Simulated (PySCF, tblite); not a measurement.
# C2H3N: protonation

Aim: compute the protonation of C2H3N (`CC#N`).

Programs: tblite 0.8.0 and PySCF 2.14.0, with routines of our own; each step states its level. All values are computed. Atoms count from 0.

## 1. The starting structure

6 atoms, charge 0, multiplicity 1; geometry from: start built from the parent or by distance geometry.

## 2. Geometry optimisation with GFN2-xTB

The job: settings as JSON, then the geometry in Å.

```
{"job": {"kind": "relax", "xc": "GFN2-xTB", "basis": "xTB"}, "charge": 0, "multiplicity": 1}
C     -0.478400    -0.009400    -0.013200
C      0.960300    -0.000500    -0.013100
N      2.136600    -0.026900     0.043900
H     -0.857900    -0.765100    -0.726400
H     -0.888200    -0.197600     1.005600
H     -0.866200     1.003600    -0.339800
```

On the command line:

```
$ OMP_NUM_THREADS=1 python redox_run.py task.json out
```

One launch serves the whole session: the jobs run in the order shown.

What it wrote:

```text
step      E/eV     max force
  0    -236.29895    4.107
  1    -235.90352   14.551
  2    -236.40395    1.240
  3    -236.41686    0.540
  4    -236.42398    0.250
  5    -236.42469    0.126
  6    -236.42574    0.111
  7    -236.42593    0.081
  8    -236.42601    0.022
  9    -236.42603    0.020
 10    -236.42607    0.039
 11    -236.42609    0.030
 12    -236.42611    0.018
 13    -236.42613    0.026
 14    -236.42614    0.032
 15    -236.42615    0.019
 16    -236.42616    0.004
```

Step by step: (the energy doesn't fall at every step)

```tsv
step	energy from step 0 (eV)	largest force (eV/Å)
0	0.0000	4.1072
1	0.3954	14.5513
2	-0.1050	1.2397
3	-0.1179	0.5395
4	-0.1250	0.2501
5	-0.1257	0.1259
6	-0.1268	0.1111
7	-0.1270	0.0806
8	-0.1271	0.0216
9	-0.1271	0.0198
10	-0.1271	0.0385
11	-0.1271	0.0300
12	-0.1272	0.0180
13	-0.1272	0.0263
14	-0.1272	0.0322
15	-0.1272	0.0192
16	-0.1272	0.0040
```

Close pairs (by a distance rule), those that changed most:

```tsv
bond	before (Å)	after (Å)	change (Å)
C0–H5	1.133	1.089	-0.043
C1–N2	1.178	1.143	-0.035
C0–H4	1.114	1.089	-0.025
C0–H3	1.106	1.089	-0.017
C0–C1	1.439	1.437	-0.002
```

The end geometry stands in the next job.

## 3. Harmonic vibrations with GFN2-xTB

The job: settings as JSON, then the geometry in Å.

```
{"job": {"kind": "ir", "xc": "GFN2-xTB", "basis": "xTB"}, "charge": 0, "multiplicity": 1}
C     -0.486190     0.005084    -0.015660
C      0.950226    -0.007898     0.009392
N      2.092647    -0.018219     0.029188
H     -0.845112    -0.754812    -0.708748
H     -0.869580    -0.204877     0.982122
H     -0.835746     0.984703    -0.339443
```

What it wrote:

```text
mode    cm-1     km/mol
  1     387.7      3.72
  2     387.8      3.72
  3     993.6      9.94
  4     998.5     17.84
  5     998.6     17.83
  6    1367.8     23.38
  7    1426.9     10.41
  8    1427.0     10.40
  9    2422.6    197.10
 10    3018.9      6.56
 11    3019.0      6.57
 12    3020.7      3.53
ZPE 116.451  H(298)-E 128.406  G(298)-E 56.157 kJ/mol  S 242.32 J/(mol K)
```

Which atoms move in the most intense modes:

```tsv
cm⁻¹	km/mol	atoms
994	9.9	C0 44 %, N2 27 %, C1 10 %
998	17.8	H3 38 %, H4 21 %, C0 19 %, C1 13 %
999	17.8	H5 37 %, H4 23 %, C0 19 %, C1 13 %
1368	23.4	H5 25 %, H3 25 %, H4 25 %, C0 24 %
1427	10.4	H5 51 %, H4 26 %, H3 18 %
1427	10.4	H3 45 %, H4 37 %, H5 12 %
2423	197.1	C1 60 %, N2 39 %
3019	6.6	H4 57 %, H5 20 %, H3 15 %
```

## 4. Geometry optimisation at PBE0-D3(BJ)/def2-SVP

Settings changed since step 3:

```diff
@@ -1,2 +1,2 @@
-{"job": {"kind": "ir", "xc": "GFN2-xTB", "basis": "xTB"}, "charge": 0, "multiplicity": 1}
+{"job": {"xc": "PBE0", "basis": "def2-SVP", "d3": "d3bj", "grid": 1, "kind": "geom"}, "charge": 0, "multiplicity": 1}
 C     -0.486190     0.005084    -0.015660
```

What it wrote:

```text
step   0  E = -132.49339892  max force = 0.036915
step   1  E = -132.49436340  max force = 0.001519
step   2  E = -132.49436627  max force = 0.000080
optimisation converged
```

Run time: 1.8 s. Hardware: 1 thread of Intel Xeon 6975P-C, shared host.

Step by step:

```tsv
step	energy from step 0 (eV)	largest force component (eV/Å)
0	0.0000	1.8982
1	-0.0262	0.0781
2	-0.0263	0.0041
```

Distances of close pairs at the start and the end, largest changes first:

```tsv
bond	before (Å)	after (Å)	change (Å)
C0–C1	1.437	1.453	+0.016
C1–N2	1.143	1.157	+0.014
C0–H3	1.089	1.099	+0.010
C0–H4	1.089	1.099	+0.010
C0–H5	1.089	1.099	+0.010
```

The final coordinates are the input of the step that follows.

```tsv
at the end point	value
point group (found at 0.08 Å tolerance)	C3v
rotational constants (GHz, main isotopes)	157.1, 9.236, 9.236
dipole moment (D)	3.83
```

## 5. Harmonic vibrations (C2H3N): PBE0-D3(BJ)/def2-SVP

The job: settings as JSON, then the geometry in Å.

```
{"job": {"xc": "PBE0", "basis": "def2-SVP", "d3": "d3bj", "grid": 2, "kind": "hessian"}, "charge": 0, "multiplicity": 1}
C     -0.486148     0.004765    -0.016047
C      0.966377    -0.009301     0.009999
N      2.122935    -0.020420     0.030781
H     -0.861573    -0.759243    -0.711730
H     -0.886624    -0.204310     0.986210
H     -0.851281     0.988808    -0.343068
```

What it wrote:

```text
coarse grid: 5096 points
cycle   1  E = -132.4360538659  dE =  2.081e-01  |g| = 4.006e-01  |ddm| = 2.576e+00
cycle   2  E = -132.2876322122  dE =  1.484e-01  |g| = 9.080e-01  |ddm| = 1.018e+00
cycle   3  E = -132.4773406745  dE = -1.897e-01  |g| = 6.060e-02  |ddm| = 6.689e-01
cycle   4  E = -132.4782146556  dE = -8.740e-04  |g| = 2.162e-02  |ddm| = 7.788e-02
cycle   5  E = -132.4783271669  dE = -1.125e-04  |g| = 3.752e-03  |ddm| = 1.981e-02
cycle   6  E = -132.4783306868  dE = -3.520e-06  |g| = 6.735e-04  |ddm| = 4.326e-03
final grid: 49528 points
cycle   7  E = -132.4943746295  dE = -8.474e-06  |g| = 4.215e-03  |ddm| = 1.359e-02
cycle   8  E = -132.4943748355  dE = -2.059e-07  |g| = 4.187e-03  |ddm| = 7.253e-03
cycle   9  E = -132.4943791706  dE = -4.335e-06  |g| = 7.979e-04  |ddm| = 3.545e-03
cycle  10  E = -132.4943793093  dE = -1.387e-07  |g| = 1.607e-04  |ddm| = 6.295e-04
cycle  11  E = -132.4943793149  dE = -5.659e-09  |g| = 2.598e-05  |ddm| = 1.471e-04
cycle  12  E = -132.4943793151  dE = -1.774e-10  |g| = 2.551e-06  |ddm| = 2.944e-05
cycle  13  E = -132.4943793151  dE = -1.052e-12  |g| = 3.435e-07  |ddm| = 4.088e-06
converged SCF energy = -132.4943793151

mode    cm-1
  1     386.4
  2     386.4
  3     964.2
  4    1037.6
  5    1037.6
  6    1383.3
  7    1440.6
  8    1440.6
  9    2421.9
 10    3074.1
 11    3179.2
 12    3179.2
ZPE 119.214  H(298)-E 131.158  G(298)-E 58.845 kJ/mol  S 242.54 J/(mol K)
```

It took 14 s on 1 thread of Intel Xeon 6975P-C, shared host; peak memory 0.77 GiB.

Zero-point energy 119.21 kJ/mol (xTB gave 116.45).

## 6. Single point (C2H3N): wB97X-D3(BJ)/def2-TZVP

Geometry: PBE0-D3(BJ)/def2-SVP.

The job: settings as JSON, then the geometry in Å.

```
{"job": {"kind": "sp", "xc": "wB97X", "basis": "def2-TZVP", "d3": "d3bj", "grid": 2}, "charge": 0, "multiplicity": 1}
C     -0.486148     0.004765    -0.016047
C      0.966377    -0.009301     0.009999
N      2.122935    -0.020420     0.030781
H     -0.861573    -0.759243    -0.711730
H     -0.886624    -0.204310     0.986210
H     -0.851281     0.988808    -0.343068
```

What it wrote:

```text
coarse grid: 5096 points
cycle   1  E = -132.8019959967  dE =  2.669e-01  |g| = 4.885e-01  |ddm| = 1.800e+00
cycle   2  E = -132.7453887085  dE =  5.661e-02  |g| = 7.717e-01  |ddm| = 9.185e-01
cycle   3  E = -132.8656845848  dE = -1.203e-01  |g| = 3.670e-02  |ddm| = 5.225e-01
cycle   4  E = -132.8660687801  dE = -3.842e-04  |g| = 9.017e-03  |ddm| = 5.509e-02
cycle   5  E = -132.8660946558  dE = -2.588e-05  |g| = 3.024e-03  |ddm| = 1.270e-02
cycle   6  E = -132.8660977124  dE = -3.057e-06  |g| = 7.851e-04  |ddm| = 6.025e-03
final grid: 49528 points
cycle   7  E = -132.8564334917  dE = -1.983e-05  |g| = 1.749e-03  |ddm| = 4.054e-02
cycle   8  E = -132.8564337195  dE = -2.278e-07  |g| = 1.627e-03  |ddm| = 2.977e-03
cycle   9  E = -132.8564342244  dE = -5.049e-07  |g| = 4.847e-04  |ddm| = 1.118e-03
cycle  10  E = -132.8564342720  dE = -4.754e-08  |g| = 1.550e-04  |ddm| = 3.710e-04
cycle  11  E = -132.8564342776  dE = -5.603e-09  |g| = 1.653e-05  |ddm| = 1.398e-04
converged SCF energy = -132.8564342776
```

Run time: 2.1 s. Hardware: 1 thread of Intel Xeon 6975P-C, shared host.

The fields below are evaluated on a grid from the run's orbitals.

Frontier orbitals at wB97X/def2-TZVP, with the share of their density that lies nearest to each atom:

```tsv
orbital	energy (eV)	lies on
HOMO	-11.97	N2 49 %; C1 36 %; H3 6 %
LUMO	2.62	H3, H4, H5 about 25 % each; C1 11 %; C0 7 %
```

ELF in a plane through or near 4 of the atoms.

Values, 10 rows by 14 columns:
```
0.00 0.00 0.00 0.00 0.00 0.00 0.00 0.00 0.00 0.00 0.00 0.00 0.00 0.00
0.00 0.00 0.00 0.00 0.00 0.00 0.00 0.00 0.00 0.00 0.00 0.00 0.00 0.00
0.00 0.00 0.00 0.00 0.00 0.01 0.01 0.00 0.01 0.03 0.02 0.00 0.00 0.00
0.00 0.00 0.00 0.00 0.04 0.27 0.27 0.06 0.29 0.43 0.37 0.35 0.03 0.00
0.00 0.00 0.00 0.00 0.10 0.61 0.49 0.75 0.44 0.84 0.75 0.92 0.57 0.00
0.00 0.00 0.00 0.00 0.09 0.56 0.29 0.91 0.30 0.85 0.30 0.95 0.68 0.01
0.00 0.00 0.00 0.00 0.59 0.99 0.98 0.32 0.58 0.69 0.69 0.74 0.25 0.00
0.00 0.00 0.00 0.00 0.56 0.99 0.96 0.05 0.09 0.20 0.17 0.11 0.00 0.00
0.00 0.00 0.00 0.00 0.00 0.20 0.16 0.00 0.00 0.00 0.00 0.00 0.00 0.00
0.00 0.00 0.00 0.00 0.00 0.00 0.00 0.00 0.00 0.00 0.00 0.00 0.00 0.00
```
The map spans 9.4 Å across and 7.2 Å up, centred on the molecule. Atoms in the plane (x, y in Å): C0 (-0.5, 0.0), C1 (1.0, 0.0), N2 (2.1, 0.0), H5 (-0.9, -1.0).

On the surface of density 0.002 e/bohr³ the electrostatic potential runs from -1.83 V near N2 to 1.54 V near H4.

## 7. Relaxing the molecule with GFN2-xTB

This step treats C2H4N+, `CC#[NH+]`.

The job: settings as JSON, then the geometry in Å.

```
{"job": {"kind": "relax", "xc": "GFN2-xTB", "basis": "xTB"}, "charge": 1, "multiplicity": 1}
C     -0.469900    -0.001400    -0.021300
C      0.955600    -0.000600    -0.013000
N      2.140400    -0.028000     0.034000
H     -0.864100    -0.744600    -0.732300
H     -0.889800    -0.208200     0.997500
H     -0.862300     0.987100    -0.351800
H      0.935300    -1.040200     0.217600
```

What it wrote:

```text
step      E/eV     max force
  0    -234.43389    2.590
  1    -234.51578    2.746
  2    -234.54563    2.071
  3    -234.58836    0.799
  4    -234.64496    1.024
  5    -234.73612    1.319
  6    -234.79499    0.912
  7    -234.83581    0.932
  8    -235.13310    1.752
  9    -235.45033    3.582
 10    -235.17033    1.811
 11    -234.86824    0.971
 12    -235.18317    2.038
 13    -235.42229    4.170
 14    -235.57630    5.949
 15    -235.51939    7.313
 16    -235.55183    6.138
 17    -235.53189    6.409
 18    -235.59358    5.513
 19    -235.64749    5.370
 20    -235.78785    4.735
 21    -236.22460    4.552
 22    -236.98311    3.220
 23    -237.35497    4.258
 24    -237.51074    2.653
 25    -237.63086    1.977
 26    -237.76656    1.446
 27    -237.81265    1.288
 28    -237.84446    0.794
 29    -237.86772    0.578
 30    -237.90037    0.616
 31    -237.92220    0.677
 32    -237.94633    0.460
 33    -237.95902    0.631
 34    -237.97163    0.589
 35    -237.97900    0.363
 36    -237.98066    0.101
 37    -237.98091    0.043
 38    -237.98102    0.052
 39    -237.98117    0.049
 40    -237.98125    0.046
 41    -237.98129    0.025
 42    -237.98131    0.013
 43    -237.98132    0.016
 44    -237.98133    0.022
 45    -237.98134    0.021
 46    -237.98135    0.012
 47    -237.98135    0.004
```

Along the way: (not every step is listed) (the energy doesn't fall at every step)

```tsv
step	energy from step 0 (eV)	largest force (eV/Å)
0	0.0000	2.5902
1	-0.0819	2.7464
2	-0.1117	2.0708
3	-0.1545	0.7993
4	-0.2111	1.0239
5	-0.3022	1.3188
6	-0.3611	0.9115
7	-0.4019	0.9320
8	-0.6992	1.7518
11	-0.4343	0.9711
14	-1.1424	5.9493
17	-1.0980	6.4094
20	-1.3540	4.7346
23	-2.9211	4.2581
26	-3.3327	1.4456
29	-3.4338	0.5779
32	-3.5124	0.4596
35	-3.5451	0.3628
38	-3.5471	0.0521
41	-3.5474	0.0255
42	-3.5474	0.0130
43	-3.5474	0.0163
44	-3.5474	0.0216
45	-3.5474	0.0211
46	-3.5475	0.0122
47	-3.5475	0.0041
```

Close pairs (by a distance rule), those that changed most:

```tsv
bond	before (Å)	after (Å)	change (Å)
C1–H6	1.065	2.151	+1.086
N2–H6	1.584	1.002	-0.582
C0–C1	1.426	1.386	-0.039
C1–N2	1.186	1.148	-0.038
C0–H4	1.121	1.096	-0.026
C0–H5	1.114	1.096	-0.018
C0–H3	1.101	1.095	-0.006
```

The final coordinates are the input of the step that follows.

## 8. Harmonic vibrations with GFN2-xTB

The job: settings as JSON, then the geometry in Å.

```
{"job": {"kind": "ir", "xc": "GFN2-xTB", "basis": "xTB"}, "charge": 1, "multiplicity": 1}
C     -0.718867     0.138748    -0.055308
C      0.590852    -0.300863     0.057236
N      1.675820    -0.664967     0.151384
H     -1.256571    -0.463247    -0.795948
H     -1.229582     0.050320     0.909894
H     -0.738963     1.187609    -0.370933
H      2.622492    -0.983524     0.234289
```

What it wrote:

```text
mode    cm-1     km/mol
  1     347.9      2.94
  2     348.1      2.96
  3     510.5    195.78
  4     510.6    195.60
  5     938.8     26.59
  6     938.9     26.67
  7    1054.8     14.57
  8    1294.9     59.54
  9    1295.1     59.41
 10    1327.6    188.50
 11    2370.1    370.17
 12    2955.0     53.14
 13    2955.4     53.13
 14    2970.4     65.00
 15    3504.1    732.56
ZPE 139.497  H(298)-E 152.868  G(298)-E 78.298 kJ/mol  S 250.11 J/(mol K)
```

Which atoms move in the most intense modes:

```tsv
cm⁻¹	km/mol	atoms
510	195.8	H6 86 %
511	195.6	H6 86 %
1295	59.5	H4 52 %, H5 23 %, H3 21 %
1295	59.4	H3 43 %, H5 41 %, H4 12 %
1328	188.5	C0 31 %, H4 23 %, H5 23 %, H3 23 %
2370	370.2	C1 63 %, N2 29 %
2970	65.0	H3 34 %, H5 33 %, H4 31 %
3504	732.6	H6 89 %, N2 10 %
```

## 9. Geometry optimisation at PBE0-D3(BJ)/def2-SVP

This step treats C₂H₄N+, `CC#[NH+]`.

Settings changed since step 8:

```diff
@@ -1,2 +1,2 @@
-{"job": {"kind": "ir", "xc": "GFN2-xTB", "basis": "xTB"}, "charge": 1, "multiplicity": 1}
+{"job": {"xc": "PBE0", "basis": "def2-SVP", "d3": "d3bj", "grid": 1, "kind": "geom"}, "charge": 1, "multiplicity": 1}
 C     -0.718867     0.138748    -0.055308
```

What it wrote:

```text
step   0  E = -132.80719251  max force = 0.035737
step   1  E = -132.80887577  max force = 0.005653
step   2  E = -132.80889450  max force = 0.000432
step   3  E = -132.80889370  max force = 0.000490
step   4  E = -132.80889463  max force = 0.000181
optimisation converged
```

Run time: 3.1 s. Hardware: 1 thread of Intel Xeon 6975P-C, shared host.

Along the way:

```tsv
step	energy from step 0 (eV)	largest force component (eV/Å)
0	0.0000	1.8377
1	-0.0458	0.2907
2	-0.0463	0.0222
3	-0.0463	0.0252
4	-0.0463	0.0093
```

Close pairs (by a distance rule), those that changed most:

```tsv
bond	before (Å)	after (Å)	change (Å)
C0–C1	1.386	1.431	+0.045
N2–H6	1.002	1.017	+0.015
C0–H3	1.095	1.103	+0.007
C0–H5	1.096	1.103	+0.007
C0–H4	1.096	1.103	+0.007
C1–N2	1.148	1.146	-0.002
```

The end geometry stands in the next job.

```tsv
at the end point	value
point group (found at 0.08 Å tolerance)	C3v
rotational constants (GHz, main isotopes)	153.9, 8.630, 8.630
```

## 10. Harmonic vibrations (C2H4N+): PBE0-D3(BJ)/def2-SVP

The job: settings as JSON, then the geometry in Å.

```
{"job": {"xc": "PBE0", "basis": "def2-SVP", "d3": "d3bj", "grid": 2, "kind": "hessian"}, "charge": 1, "multiplicity": 1}
C     -0.744689     0.148299    -0.047101
C      0.607315    -0.308269     0.054804
N      1.690348    -0.674669     0.133801
H     -1.276626    -0.464211    -0.794187
H     -1.234534     0.048901     0.935974
H     -0.745638     1.205680    -0.360553
H      2.651610    -0.998865     0.207144
```

What it wrote:

```text
coarse grid: 5720 points
cycle   1  E = -132.7760318895  dE =  6.071e-01  |g| = 2.606e-01  |ddm| = 2.688e+00
cycle   2  E = -132.7691281080  dE =  6.904e-03  |g| = 3.362e-01  |ddm| = 5.415e-01
cycle   3  E = -132.7910453318  dE = -2.192e-02  |g| = 1.144e-01  |ddm| = 2.789e-01
cycle   4  E = -132.7938220408  dE = -2.777e-03  |g| = 2.645e-02  |ddm| = 8.714e-02
cycle   5  E = -132.7939914744  dE = -1.694e-04  |g| = 3.077e-03  |ddm| = 2.282e-02
cycle   6  E = -132.7939934625  dE = -1.988e-06  |g| = 9.394e-04  |ddm| = 3.354e-03
final grid: 54896 points
cycle   7  E = -132.8089015818  dE = -1.130e-05  |g| = 4.826e-03  |ddm| = 1.394e-02
cycle   8  E = -132.8089026039  dE = -1.022e-06  |g| = 4.466e-03  |ddm| = 7.872e-03
cycle   9  E = -132.8089075605  dE = -4.957e-06  |g| = 9.471e-04  |ddm| = 3.810e-03
cycle  10  E = -132.8089077523  dE = -1.918e-07  |g| = 1.361e-04  |ddm| = 6.297e-04
cycle  11  E = -132.8089077561  dE = -3.843e-09  |g| = 4.202e-05  |ddm| = 1.358e-04
cycle  12  E = -132.8089077566  dE = -4.483e-10  |g| = 2.105e-06  |ddm| = 3.693e-05
cycle  13  E = -132.8089077566  dE = -9.948e-13  |g| = 1.632e-07  |ddm| = 3.432e-06
converged SCF energy = -132.8089077566

mode    cm-1
  1     394.6
  2     394.7
  3     649.0
  4     649.1
  5     960.7
  6    1010.2
  7    1010.3
  8    1357.0
  9    1389.5
 10    1389.6
 11    2430.0
 12    3049.3
 13    3165.8
 14    3166.0
 15    3696.7
ZPE 147.814  H(298)-E 160.453  G(298)-E 86.968 kJ/mol  S 246.47 J/(mol K)
```

It took 19 s on 1 thread of Intel Xeon 6975P-C, shared host; peak memory 0.94 GiB.

Zero-point energy 147.81 kJ/mol (xTB gave 139.50).

## 11. Single point (C2H4N+): wB97X-D3(BJ)/def2-TZVP

Geometry: PBE0-D3(BJ)/def2-SVP.

Settings changed since step 10:

```diff
@@ -1,2 +1,2 @@
-{"job": {"xc": "PBE0", "basis": "def2-SVP", "d3": "d3bj", "grid": 2, "kind": "hessian"}, "charge": 1, "multiplicity": 1}
+{"job": {"kind": "sp", "xc": "wB97X", "basis": "def2-TZVP", "d3": "d3bj", "grid": 2}, "charge": 1, "multiplicity": 1}
 C     -0.744689     0.148299    -0.047101
```

What it wrote:

```text
coarse grid: 5720 points
cycle   1  E = -133.1396697537  dE =  7.130e-01  |g| = 3.530e-01  |ddm| = 1.856e+00
cycle   2  E = -133.1572691635  dE = -1.760e-02  |g| = 3.173e-01  |ddm| = 4.146e-01
cycle   3  E = -133.1759569014  dE = -1.869e-02  |g| = 9.336e-02  |ddm| = 1.783e-01
cycle   4  E = -133.1775514083  dE = -1.595e-03  |g| = 2.172e-02  |ddm| = 6.015e-02
cycle   5  E = -133.1776495210  dE = -9.811e-05  |g| = 2.141e-03  |ddm| = 2.179e-02
cycle   6  E = -133.1776507763  dE = -1.255e-06  |g| = 6.497e-04  |ddm| = 5.376e-03
final grid: 54896 points
cycle   7  E = -133.1671206044  dE = -2.380e-05  |g| = 2.064e-03  |ddm| = 4.579e-02
cycle   8  E = -133.1671210100  dE = -4.056e-07  |g| = 1.588e-03  |ddm| = 3.439e-03
cycle   9  E = -133.1671214963  dE = -4.862e-07  |g| = 5.018e-04  |ddm| = 9.258e-04
cycle  10  E = -133.1671215397  dE = -4.345e-08  |g| = 1.531e-04  |ddm| = 2.642e-04
cycle  11  E = -133.1671215447  dE = -4.997e-09  |g| = 1.466e-05  |ddm| = 9.081e-05
converged SCF energy = -133.1671215447
```

Run time: 1.4 s. Hardware: 1 thread of Intel Xeon 6975P-C, shared host.

## 12. Protonation: wB97X-D3(BJ)/def2-TZVP

This step combines the energies above: geometries from PBE0-D3(BJ)/def2-SVP, zero-point and thermal terms from PBE0-D3(BJ)/def2-SVP.

The job: settings as JSON, then the geometry in Å.

```
{"job": {"kind": "pa", "geom": {"xc": "PBE0", "basis": "def2-SVP", "d3": "d3bj", "grid": 1}, "hess": 1, "level": {"xc": "wB97X", "basis": "def2-TZVP", "d3": "d3bj"}}, "charge": 0, "multiplicity": 1}
C     -0.486148     0.004765    -0.016047
C      0.966377    -0.009301     0.009999
N      2.122935    -0.020420     0.030781
H     -0.861573    -0.759243    -0.711730
H     -0.886624    -0.204310     0.986210
H     -0.851281     0.988808    -0.343068
```

Output (the driver's rows laid out field by field):

```text
protonation site by site, wB97X-D3(BJ)/def2-TZVP // PBE0-D3(BJ)/def2-SVP

row 1
  formula                 C2H4N
  charge                  1
  multiplicity            1
  smiles                  CC#[NH+]
  kept                    yes
  pieces                  1
  point_group             C3v
  atom                    2
  element                 N
  electronic              815.71
  enthalpy                792.61
  free_energy             761.3
  share_gas               1.0
```

Energy given off on adding a proton (kJ/mol, gas phase, 298 K for the thermal columns):

```tsv
site	product	electronic	enthalpy	free energy
N2	CC#[NH+]	815.7	792.6	761.3
```

## 13. What came out

| quantity | value |
| --- | --- |
| strongest single infrared mode (GFN2-xTB) | 2423 cm⁻¹, 197 km/mol |
| zero-point energy (GFN2-xTB) | 27.8 kcal/mol |
| point group | C3v |
| rotational constants (main isotopes) | 157.11, 9.24, 9.24 GHz |
| surface potential, least and greatest | -1.83 V and 1.54 V |
| proton affinity (−ΔH), N2 (wB97X-D3(BJ)/def2-TZVP) | 792.6 kJ/mol |

**Reading.** All 12 modes are real, so the xTB geometry is a minimum. The strongest single mode, at 2423 cm⁻¹, moves mainly C1 and N2. Unscaled tight-binding wavenumbers are off by several per cent, some by more. Its intensities can rank the bands wrongly. Over 2 steps the energy fell by 0.026 eV; of the close pairs, C0–C1 changed most, 1.437 to 1.453 Å (PBE0/def2-SVP). The proton affinity (−ΔH) at N2 is 792.6 kJ/mol at wB97X-D3(BJ)/def2-TZVP; zero-point and thermal terms move it by -23.1 kJ/mol from the electronic value.
